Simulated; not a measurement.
**Nudged elastic band run: CH$_{8}$BN**

Input file:

```yaml
crystal:
  periodic: [false, false, false]
  atoms:
    - { symbol: B, position_ang: [-1.47531, 0.527102, 0.212695] }
    - { symbol: "N", position_ang: [-0.343954, -0.223305, 0.504087] }
    - { symbol: C, position_ang: [0.313843, -1.18612, -0.343936] }
    - { symbol: H, position_ang: [-2.001207, 0.402007, -0.87107] }
    - { symbol: H, position_ang: [-1.903664, 1.285935, 1.051689] }
    - { symbol: H, position_ang: [1.581566, 1.686, -0.043651] }
    - { symbol: H, position_ang: [2.27649, 1.967621, -0.180262] }
    - { symbol: H, position_ang: [0.087052, -0.116812, 1.416402] }
    - { symbol: H, position_ang: [-0.215115, -1.245306, -1.304746] }
    - { symbol: H, position_ang: [1.360983, -0.903724, -0.547316] }
    - { symbol: H, position_ang: [0.319015, -2.193396, 0.106105] }
magnetization:
  spin_polarized: true
basis:
  gaussian: { orbitals: def2-SVP }
hamiltonian:
  xc: pbe0
  dispersion: d4
neb:
  order_check: false
  images: 5
  f_tol: 0.03
  max_iterations: 6
  final_atoms:
    - { symbol: B, position_ang: [-0.86883863, 1.03297652, -0.06130372] }
    - { symbol: "N", position_ang: [0.26663858, 0.03376184, 0.54112433] }
    - { symbol: C, position_ang: [0.66230266, -1.0567512, -0.35396791] }
    - { symbol: H, position_ang: [-1.84664721, 0.32705169, -0.28349634] }
    - { symbol: H, position_ang: [-1.06767481, 1.86718881, 0.81449443] }
    - { symbol: H, position_ang: [1.07980896, 0.6003498, 0.78754974] }
    - { symbol: H, position_ang: [-0.38128602, 1.51210696, -1.07943642] }
    - { symbol: H, position_ang: [-0.08725399, -0.34361521, 1.42165925] }
    - { symbol: H, position_ang: [1.04098948, -0.62086294, -1.2870561] }
    - { symbol: H, position_ang: [1.43075202, -1.7030765, 0.09634755] }
    - { symbol: H, position_ang: [-0.22909204, -1.64912777, -0.59591783] }
  initial_path:
    images:
      - { positions_ang: [[-1.47531, 0.527102, 0.212695], [-0.343954, -0.223305, 0.504087], [0.313843, -1.18612, -0.343936], [-2.001207, 0.402007, -0.87107], [-1.903664, 1.285935, 1.051689], [1.581566, 1.686, -0.043651], [2.27649, 1.967621, -0.180262], [0.087052, -0.116812, 1.416402], [-0.215115, -1.245306, -1.304746], [1.360983, -0.903724, -0.547316], [0.319015, -2.193396, 0.106105]] }
      - { positions_ang: [[-1.26820686, 0.71434028, 0.17399789], [-0.08021707, -0.18173437, 0.49693163], [0.3646668, -1.22213663, -0.33753266], [-1.81729017, 0.5246117, -0.86494461], [-1.72289414, 1.35282231, 1.05691742], [1.25414769, 1.50944598, -0.02249981], [1.60608297, 1.98665235, -0.22190456], [0.20425338, -0.18028115, 1.43439879], [0.02155685, -1.1656641, -1.32828492], [1.362102, -1.23012758, -0.40007333], [0.07549756, -2.1079268, 0.01299114]] }
      - { positions_ang: [[-1.06110372, 0.90157856, 0.13530078], [0.18351985, -0.14016375, 0.48977627], [0.41549061, -1.25815327, -0.33112932], [-1.63337334, 0.6472164, -0.85881921], [-1.54212428, 1.41970963, 1.06214585], [0.92672938, 1.33289197, -0.00134862], [0.93567594, 2.00568371, -0.26354712], [0.32145476, -0.24375029, 1.45239559], [0.2582287, -1.0860222, -1.35182383], [1.36322099, -1.55653116, -0.25283066], [-0.16801988, -2.0224576, -0.08012272]] }
      - { positions_ang: [[-0.85400059, 1.08881684, 0.09660367], [0.44725678, -0.09859312, 0.4826209], [0.46631441, -1.2941699, -0.32472598], [-1.44945651, 0.7698211, -0.85269382], [-1.36135442, 1.48659694, 1.06737427], [0.59931106, 1.15633795, 0.01980258], [0.2652689, 2.02471506, -0.30518968], [0.43865615, -0.30721944, 1.47039238], [0.49490056, -1.0063803, -1.37536275], [1.36433999, -1.88293474, -0.10558799], [-0.41153732, -1.9369884, -0.17323658]] }
      - { positions_ang: [[-0.8589466, 1.0702034, 0.04396787], [0.38705071, -0.0544748, 0.50212204], [0.53164383, -1.21503033, -0.33447329], [-1.58185341, 0.6222313, -0.66296132], [-1.26346122, 1.6134609, 0.98308099], [0.75947703, 0.97100857, 0.2757183], [0.0497506, 1.8538457, -0.56327193], [0.26335277, -0.31935136, 1.45414801], [0.6769302, -0.87787452, -1.3459272], [1.38647733, -1.82298199, -0.03827614], [-0.35072223, -1.84103486, -0.31413033]] }
      - { positions_ang: [[-0.86389262, 1.05158996, -0.00866792], [0.32684465, -0.01035648, 0.52162319], [0.59697324, -1.13589077, -0.3442206], [-1.71425031, 0.47464149, -0.47322883], [-1.16556802, 1.74032485, 0.89878771], [0.91964299, 0.78567919, 0.53163402], [-0.16576771, 1.68297633, -0.82135417], [0.08804939, -0.33148328, 1.43790363], [0.85895984, -0.74936873, -1.31649165], [1.40861467, -1.76302925, 0.0290357], [-0.28990713, -1.74508131, -0.45502408]] }
      - { positions_ang: [[-0.86883863, 1.03297652, -0.06130372], [0.26663858, 0.03376184, 0.54112433], [0.66230266, -1.0567512, -0.35396791], [-1.84664721, 0.32705169, -0.28349634], [-1.06767481, 1.86718881, 0.81449443], [1.07980896, 0.6003498, 0.78754974], [-0.38128602, 1.51210696, -1.07943642], [-0.08725399, -0.34361521, 1.42165925], [1.04098948, -0.62086294, -1.2870561], [1.43075202, -1.7030765, 0.09634755], [-0.22909204, -1.64912777, -0.59591783]] }
```

Launched with:

```bash
$ dft run input.yaml --threads 2 --pin off --max-ram 3072MiB --backend cpu --events-out ev --progress --plain --runs-dir out
```

Output, in part (warnings, iteration lines):

```
NEB end point (image 0): max|allowed force component| = 1.999e-2 eV/Å (the criterion of neb.relax_end_points is 1.000e-2)
NEB end point (image 6): max|allowed force component| = 4.056e-3 eV/Å (the criterion of neb.relax_end_points is 1.000e-2)
NEB iter   1: max|band force component| = 5.954e0 eV/Å  barrier→ = 2.7400 eV  barrier← = 2.9543 eV  Δτ_max = 0.2000 Å  (177 SCF iters)
NEB iter   2: max|band force component| = 3.304e0 eV/Å  barrier→ = 1.7028 eV  barrier← = 1.9171 eV  Δτ_max = 0.2000 Å  (146 SCF iters)
NEB iter   3: max|band force component| = 6.439e0 eV/Å  barrier→ = 1.7515 eV  barrier← = 1.9658 eV  Δτ_max = 0.0999 Å  (146 SCF iters)
NEB iter   4: max|band force component| = 1.683e0 eV/Å  barrier→ = 1.3442 eV  barrier← = 1.5585 eV  Δτ_max = 0.1137 Å  (142 SCF iters)
NEB iter   5: max|band force component| = 6.811e-1 eV/Å  barrier→ = 1.1243 eV  barrier← = 1.3386 eV  Δτ_max = 0.1075 Å  (144 SCF iters)
NEB iter   6: max|band force component| = 5.843e-1 eV/Å  barrier→ = 0.9897 eV  barrier← = 1.2040 eV  Δτ_max = 0.0806 Å  (135 SCF iters)
Error: NEB band did not converge after 6 iterations: max|band force component| = 5.84e-1 eV/Å (threshold 3.0e-2); raise `neb.max_iterations` in a new run, which can start from the last band evaluated (`neb.initial_path`, with `crystal.atoms` and `neb.final_atoms` set to its first and last images), …
```

It did not converge within its limit. The band didn't meet its force threshold, so its energies are provisional: the largest band force was still 0.58 eV/Å, and over the last iterations the top moved between 0.99 and 1.34 eV. The orbitals stay closed-shell, which can raise the energy where a bond breaks towards radicals; this wasn't checked here.

Final band (atoms are numbered from 1 in the order of the input):

```tsv
image	path coordinate (Å)	energy (eV)	H6–H7 (Å)	B1–H7 (Å)	N2–H6 (Å)
0	0.00	0.00	0.76	4.04	2.77
1	1.14	0.02	0.76	3.60	2.81
2	2.27	0.09	0.76	2.77	2.59
3	3.41	0.99	0.79	1.62	1.87
4	4.55	0.17	1.84	1.24	1.03
5	5.68	-0.13	2.33	1.23	1.02
6	6.82	-0.21	2.54	1.23	1.02
```

Time of the run: 54 s on 2 threads of Arm Neoverse V2, with other jobs on the host, peak memory 0.18 GiB.
